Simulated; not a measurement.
Species: carbon atom, C, charge 0, multiplicity 3.

Basis-set convergence of Hartree-Fock and CCSD(T) correlation energies (hartree) with the program. Cores are frozen in the correlated levels unless marked. Open shells are spin-unrestricted. Spin-orbit coupling is left out. No relativistic terms.

| basis | functions | E(HF) | E(corr, CCSD(T)) |
|---|---|---|---|
| cc-pVDZ | 14 | -37.68654 | -0.07383 |
| cc-pVTZ | 30 | -37.69157 | -0.08919 |
| cc-pVQZ | 55 | -37.69331 | -0.09323 |
| cc-pV5Z | 91 | -37.69368 | -0.09456 |

Extrapolating the two largest sets (X = 4 and 5) as X^-3: E(corr) = (125·(-0.09456) - 64·(-0.09323))/61 = -0.0960 Eh, an estimate of the basis-set limit. The largest set recovers 98.5 % of it, the smallest 76.9 %.
